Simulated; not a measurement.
The input, for the program:

```yaml
crystal:
  periodic: [false, false, false]
  atoms:
    - {symbol: S, position_ang: [0.000000, -0.060950, 0.000000]}
    - {symbol: H, position_ang: [0.000000, 0.969478, -1.072628]}
    - {symbol: H, position_ang: [0.000000, 0.969475, 1.072631]}
basis:
  gaussian: {orbitals: def2-SVP}
magnetization: {spin_polarized: true, initial_magnetization: 0}
correlation: {method: ccsd_t, electrons: all}
accuracy: high
```

```sh
$ dft run in.yaml --threads 1 --pin off --events-out ev --progress --plain --max-ram 2393MiB
```

Log:

```
500 factors; integrals over basis functions are off by at most 3.1e-9 eV
mean field evaluation 1: about -10844.4191 eV, gradient 7.8e0 eV
mean field evaluation 2: about -10844.4334 eV, gradient 7.8e0 eV
mean field evaluation 4: about -10845.0160 eV, gradient 7.3e-1 eV
mean field evaluation 8: about -10845.0224 eV, gradient 8.5e-4 eV
mean field evaluation 16: about -10844.9495 eV, gradient 2.7e0 eV
mean field -10845.02242770 eV, -398.5472231978 hartree, gradient 8.9e-9 eV, S^2 0.000000; 0 other end points of the search recorded, 0 dependent functions left out
reference -10845.02242770 eV, -398.5472231978 hartree; 9, 9 occupied and 19, 19 virtual orbitals, 500 factors
second order -4.16790788 eV of doubles, -0.00000000 eV of singles
cycle   1  -4.61867682 eV  change   -4.5e-1 eV  update   4.9e-2
cycle   2  -4.79147866 eV  change   -1.7e-1 eV  update   1.8e-2
cycle   3  -4.80335062 eV  change   -1.2e-2 eV  update   3.9e-3
cycle   4  -4.80371303 eV  change   -3.6e-4 eV  update   1.0e-3
cycle   5  -4.80344617 eV  change    2.7e-4 eV  update   3.7e-4
cycle   6  -4.80343043 eV  change    1.6e-5 eV  update   1.1e-4
cycle   7  -4.80343114 eV  change   -7.2e-7 eV  update   2.7e-5
cycle   8  -4.80343091 eV  change    2.3e-7 eV  update   5.9e-6
cycle   9  -4.80342980 eV  change    1.1e-6 eV  update   1.3e-6
cycle  10  -4.80343007 eV  change   -2.6e-7 eV  update   2.8e-7
cycle  11  -4.80343004 eV  change    2.5e-8 eV  update   7.2e-8
cycle  12  -4.80343006 eV  change   -1.6e-8 eV  update   2.9e-8
cycle  13  -4.80343005 eV  change    8.2e-9 eV  update   1.6e-8
cycle  14  -4.80342985 eV  change    2.0e-7 eV  update   1.1e-7
cycle  15  -4.80342981 eV  change    4.2e-8 eV  update   3.7e-8
cycle  16  -4.80342980 eV  change    1.3e-8 eV  update   9.0e-9
cycle  17  -4.80342980 eV  change   9.4e-11 eV  update   2.5e-9
cycle  18  -4.80342980 eV  change  -1.4e-10 eV  update  6.2e-10
perturbative correction -0.11050138 eV, -0.0040608507 hartree
Total energy: -10849.93635888 eV, -398.7278068377 hartree
```

Ran on 1 thread of Arm Neoverse V1, shared host: 0.99 s wall, 0.1 GiB peak host memory.
